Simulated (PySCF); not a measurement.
**Adiabatic ionisation energy: calculation against experiment**

Calculations with PySCF, energy level // structure level as listed; zero-point energies from unscaled harmonic frequencies at the structure level, or from GFN2-xTB where marked †. The prefix ma- adds diffuse s and p functions on all atoms but H.

| molecule | level | computed / eV | measured / eV | difference |
| --- | --- | --- | --- | --- |
| phenylmethyl, `[CH2]c1ccccc1` (C7H7•, doublet) | ωB97X-D3(BJ)/ma-def2-TZVP // PBE0-D3(BJ)/def2-SVP† | 7.21 | 7.23 | -0.02 |
| trisilane, `[H][Si]([H])([SiH3])[SiH3]` (H8Si3) | B3LYP-D3(BJ)/ma-def2-SVP // BP86-D3(BJ)/def2-SVP† | 9.12 | 9.20 | -0.08 |
| methyl radical, `[CH3]` (CH3•, doublet) | PBE0-D3(BJ)/ma-def2-TZVP // PBE0-D3(BJ)/ma-def2-SVP | 9.99 | 9.84 | 0.15 |
| `OC(C(F)(F)F)C(F)(F)F` (C3H2F6O) | PBE0-D3(BJ)/ma-def2-SVP // PBE0-D3(BJ)/def2-SVP† | 11.50 | 11.94 | -0.44 |
| water, `O` (H2O) | PBE0-D3(BJ)/ma-def2-TZVP // PBE0-D3(BJ)/def2-SVP | 12.38 | 12.62 | -0.24 |
| methylene fluoride, `FCF` (CH2F2) | PBE0-D3(BJ)/ma-def2-TZVP // PBE0-D3(BJ)/def2-SVP | 12.25 | 12.71 | -0.46 |

Measured values: NIST Chemistry WebBook, evaluated or the median of agreeing entries.

methylene fluoride: the gap is larger than usual, and may come from another state, site, conformer or species, from an onset or band maximum that doesn't mark the energy named, from the functional or basis, or from an outlying measurement.

Q: What do calculation (PBE0-D3(BJ)/ma-def2-SVP // PBE0-D3(BJ)/def2-SVP†) and experiment give for `c1ccc2nsnc2c1` (C6H4N2S)?

A: Computed 8.78 eV, measured 8.99 eV.

Run times: 7 timed runs behind this (inputs of 3 to 14 atoms) needed 6.4 s to 9.5 min of wall time each (median 2.1 min), on one thread of various Arm Neoverse and Intel Xeon processors. The hosts were shared with other jobs, which can slow a run.
